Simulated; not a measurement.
Species: C3H8BS, charge 0, multiplicity 2. It need not be the lowest isomer of its formula. 
Structure (B3LYP-D3(BJ)/def2-TZVP minimum search):
```
B
C 1 1.5183
H 2 1.0852 1 123.52
H 2 1.0855 3 114.24 1 180.00
C 1 1.5742 2 124.02 3 180.00
H 5 1.0913 1 112.24 2 0.00
H 5 1.0946 6 107.61 1 123.16
H 5 1.0946 6 107.61 7 113.68
S 1 1.8057 2 113.74 3 0.00
C 9 1.8192 1 105.41 2 -180.00
H 10 1.0878 9 107.49 1 180.00
H 10 1.0882 11 109.26 9 120.11
H 10 1.0882 11 109.26 12 119.79
```
Charge 0, spin multiplicity 2.


Property: enthalpy of formation at 298 K (from the atomisation energy, B3LYP-D3(BJ)/def2-TZVP harmonic zero-point and thermal terms from the program, and the atoms' enthalpies of formation in the G2/97 table, which holds older values for B and Si; no spin-orbit terms, and no core term in the frozen-core levels), in kcal/mol. Cores are frozen in the correlated levels unless marked. Open shells are spin-unrestricted. No spin-orbit coupling. No relativistic terms. The coupled-cluster limit lacks core correlation, which all-electron functionals hold. CBS marks a two-point X^-3 extrapolation of the correlation energy; Hartree-Fock from the larger set.

```csv
level,program,enthalpy of formation at 298 K (kcal/mol)
HF/6-31G,unnamed code,328.6
```

### Question
What does CCSD(T)/CBS(cc-pV(T+d)Z,cc-pV(Q+d)Z) give?

### Answer
10.5 kcal/mol, so HF/6-31G differs from it by 318.1 kcal/mol.
